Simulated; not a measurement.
Born–Oppenheimer molecular dynamics of C₂H₄S₂ (8 atoms, charge 0, multiplicity 1). It starts from a relaxed structure.

These are results of RKS B3LYP-D4/STO-3G, not measurements.

```
ensemble        : NVT, Langevin thermostat
time step       : 0.5 fs
steps asked     : 600
set temperature : 300 K
friction        : 0.02 /fs
seed            : 837910
```

Frames 0.5 fs apart, positions in Å.

Velocities at 265.0 fs (Å/ps):

```
S -0.46 -3.58 1.36
C -4.40 2.51 -5.78
C 6.52 3.12 -1.31
S 0.10 2.22 -2.77
H -27.11 -10.34 -30.82
H -21.01 44.74 -29.54
H -9.89 -11.67 9.56
H 22.03 1.35 -17.68
```

```xyz
8
Properties=species:S:1:pos:R:3 time_fs=265.0 energy_less_start_eV=0.315 T=427
S -1.617 1.000 -0.461
C 0.046 0.728 0.148
C 1.083 -0.117 -0.210
S 1.198 -1.392 -1.407
H -1.266 0.192 -1.515
H 0.396 1.449 0.899
H 2.116 0.131 0.178
H -0.149 -1.348 -1.786
8
Properties=species:S:1:pos:R:3 time_fs=265.5 energy_less_start_eV=0.282 T=422
S -1.618 0.998 -0.460
C 0.044 0.729 0.145
C 1.086 -0.115 -0.210
S 1.198 -1.391 -1.408
H -1.281 0.188 -1.530
H 0.385 1.472 0.885
H 2.110 0.125 0.182
H -0.138 -1.347 -1.794
8
Properties=species:S:1:pos:R:3 time_fs=266.0 energy_less_start_eV=0.256 T=436
S -1.618 0.996 -0.459
C 0.043 0.731 0.142
C 1.089 -0.113 -0.211
S 1.198 -1.390 -1.410
H -1.296 0.185 -1.543
H 0.374 1.495 0.871
H 2.101 0.119 0.186
H -0.125 -1.347 -1.801
8
Properties=species:S:1:pos:R:3 time_fs=266.5 energy_less_start_eV=0.240 T=478
S -1.619 0.994 -0.459
C 0.043 0.733 0.139
C 1.092 -0.111 -0.212
S 1.198 -1.389 -1.411
H -1.312 0.184 -1.556
H 0.362 1.517 0.857
H 2.090 0.111 0.189
H -0.110 -1.347 -1.808
8
Properties=species:S:1:pos:R:3 time_fs=267.0 energy_less_start_eV=0.235 T=447
S -1.619 0.992 -0.458
C 0.043 0.735 0.136
C 1.094 -0.108 -0.212
S 1.198 -1.388 -1.413
H -1.330 0.185 -1.567
H 0.349 1.538 0.844
H 2.078 0.104 0.193
H -0.096 -1.347 -1.815
8
Properties=species:S:1:pos:R:3 time_fs=267.5 energy_less_start_eV=0.241 T=430
S -1.620 0.990 -0.458
C 0.043 0.736 0.133
C 1.096 -0.105 -0.213
S 1.198 -1.387 -1.415
H -1.351 0.189 -1.575
H 0.338 1.559 0.831
H 2.065 0.097 0.198
H -0.083 -1.346 -1.822
8
Properties=species:S:1:pos:R:3 time_fs=268.0 energy_less_start_eV=0.249 T=397
S -1.621 0.988 -0.458
C 0.044 0.738 0.131
C 1.097 -0.101 -0.213
S 1.198 -1.386 -1.416
H -1.374 0.194 -1.582
H 0.328 1.577 0.820
H 2.055 0.089 0.203
H -0.072 -1.343 -1.830
8
Properties=species:S:1:pos:R:3 time_fs=268.5 energy_less_start_eV=0.248 T=380
S -1.621 0.987 -0.458
C 0.045 0.740 0.129
C 1.097 -0.098 -0.214
S 1.198 -1.385 -1.418
H -1.399 0.200 -1.586
H 0.317 1.591 0.807
H 2.050 0.083 0.210
H -0.063 -1.341 -1.837
8
Properties=species:S:1:pos:R:3 time_fs=269.0 energy_less_start_eV=0.236 T=418
S -1.622 0.985 -0.458
C 0.046 0.741 0.127
C 1.097 -0.094 -0.215
S 1.199 -1.384 -1.419
H -1.426 0.207 -1.590
H 0.304 1.602 0.794
H 2.048 0.077 0.219
H -0.057 -1.339 -1.845
8
Properties=species:S:1:pos:R:3 time_fs=269.5 energy_less_start_eV=0.216 T=444
S -1.622 0.983 -0.459
C 0.048 0.743 0.125
C 1.097 -0.090 -0.216
S 1.200 -1.383 -1.421
H -1.455 0.216 -1.593
H 0.291 1.611 0.782
H 2.049 0.075 0.229
H -0.052 -1.336 -1.856
8
Properties=species:S:1:pos:R:3 time_fs=270.0 energy_less_start_eV=0.194 T=446
S -1.623 0.981 -0.460
C 0.051 0.744 0.123
C 1.095 -0.086 -0.218
S 1.200 -1.382 -1.422
H -1.483 0.226 -1.595
H 0.278 1.619 0.772
H 2.050 0.073 0.240
H -0.051 -1.330 -1.869
8
Properties=species:S:1:pos:R:3 time_fs=270.5 energy_less_start_eV=0.176 T=477
S -1.623 0.979 -0.461
C 0.053 0.746 0.120
C 1.093 -0.082 -0.220
S 1.201 -1.381 -1.423
H -1.510 0.236 -1.596
H 0.265 1.624 0.760
H 2.054 0.072 0.252
H -0.052 -1.323 -1.883
```

Of the whole run (300 fs, mean temperature of the second half 315 K): A run of 0.3 ps of so small a system gives no equilibrium averages. Limits of this set-up: minimal basis.

Run time: 11 min on 1 thread of Arm Neoverse V1, with other jobs on the host, peak memory 0.09 GiB.
